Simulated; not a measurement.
Two isomers of C3H7NO: A = `C=NC(C)O`, B = `CN(C)C=O`.

Isolated molecules relaxed with PBE0-D4/def2-TZVP; ΔE leaves out vibrations. CBS: MP2 limit from def2 TZ/QZ plus the TZ coupled-cluster correction, frozen cores. DFT in def2-TZVPP. B3LYP here is the variant with VWN-RPA as its local correlation; programs differ in this. One conformer a species, not always the lowest.

A:

Z-matrix (Å, degrees):
```
C
N 1 1.447
O 1 1.403 2 108.6
C 1 1.516 2 109.1 3 -122.5
H 1 1.100 2 111.6 3 115.6
C 2 1.257 1 118.2 3 -126.1
H 3 0.964 1 106.8 2 -46.6
H 4 1.091 1 109.4 2 175.3
H 4 1.093 1 110.0 2 55.5
H 4 1.092 1 111.0 2 -64.3
H 6 1.090 2 119.5 1 -179.6
H 6 1.098 2 123.2 1 0.5
```

B:

Z-matrix (Å, degrees):
```
C
N 1 1.439
H 1 1.095 2 110.7
H 1 1.088 2 108.3 3 -119.9
H 1 1.095 2 110.7 3 120.2
C 2 1.436 1 118.0 3 -60.2
C 2 1.353 1 120.3 3 119.7
H 6 1.091 2 109.6 1 -180.0
H 6 1.095 2 111.1 1 -60.2
H 6 1.095 2 111.1 1 60.2
O 7 1.210 2 125.7 1 0.0
H 7 1.107 2 111.8 1 -180.0
```

**Question.** Which isomer does CCSD(T)/CBS put lower? Give the gap. (An estimate is asked.)

**Answer.** Computed: B, by 15.8 kcal/mol.

**Question.** Give E(B) − E(A) in kcal/mol with B3LYP-D4, r2SCAN-D4, B2PLYP, CCSD(T)/def2-TZVPP, HF/def2-TZVPP, MP2/def2-TZVPP, PBE0-D4. (Best estimate.)

**Answer.** The calculation gave: B3LYP-D4 -20.1, r2SCAN-D4 -21.0, B2PLYP -19.3, CCSD(T)/def2-TZVPP -16.1, HF/def2-TZVPP -17.5, MP2/def2-TZVPP -17.9, PBE0-D4 -20.6. None reverses the order clearly.

Largest T1 diagnostic: 0.014.

From PBE to PBE0 (25 % exact exchange), in def2-TZVPP and without D4, E(B) − E(A) moves by +0.9 kcal/mol.

Wall times of runs on species here (12 atoms): PBE0-D4/def2-TZVPP single point (2 runs), 2 to 2.5 s each; B3LYP-D4/def2-TZVPP single point (2 runs), 3.1 to 3.2 s each; r2SCAN-D4/def2-TZVPP single point (2 runs), 3.5 s each; PBE0-D4/def2-TZVP relaxation (2 runs), 18 to 21 s each; PBE0-D4/def2-TZVP vibrational analysis, 1.8 min; CCSD(T)/def2-TZVPP single point (2 runs), 2.2 to 2.4 min each. They ran on 4 threads of Arm Neoverse V2. The hosts were shared, so the times are rough. The program was a development build.
